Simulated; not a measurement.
Results of LDA (plane waves, PAW) for wurtzite ZnSe (metastable phase).

Run with plane-wave cutoff 520 eV, 12×12×6 k mesh (along the axes of the cell as run), Fermi–Dirac smearing 0.01 eV, scalar-relativistic PAW data made under PBE.

Shape and atoms are relaxed at each volume.

The direct gap at Γ against volume; x = 100 ln(V/21.580 Å³). One gap is withheld.

```json
[
 {"V (Å³/atom)": "20.717", "x": "-4.08", "gap (eV)": "?"},
 {"V (Å³/atom)": "21.148", "x": "-2.02", "gap (eV)": "1.379"},
 {"V (Å³/atom)": "21.580", "x": "0.00", "gap (eV)": "1.293"},
 {"V (Å³/atom)": "22.012", "x": "1.98", "gap (eV)": "1.211"},
 {"V (Å³/atom)": "22.443", "x": "3.92", "gap (eV)": "1.132"}
]
```

### Question
Fit a straight line to the rows shown, give the volume deformation potential and predict the withheld gap.

### Answer
Means of the 4 rows: x̄ = 0.970, ȳ = 1.2537 eV. Σ(x − x̄)(y − ȳ) = -0.8149 and Σ(x − x̄)² = 19.604, so the slope is -0.0416 eV per unit of x, and dE_g/d ln V = -4.2 eV. At x = -4.08: 1.2537 + (-0.0416) × (-4.08 − (0.970)) = 1.464 eV. The run gives 1.465 eV, 0.001 eV above the line.

Spin–orbit coupling is not included.

Note: the bulk modulus comes from volumes at which shape and atoms were relaxed.
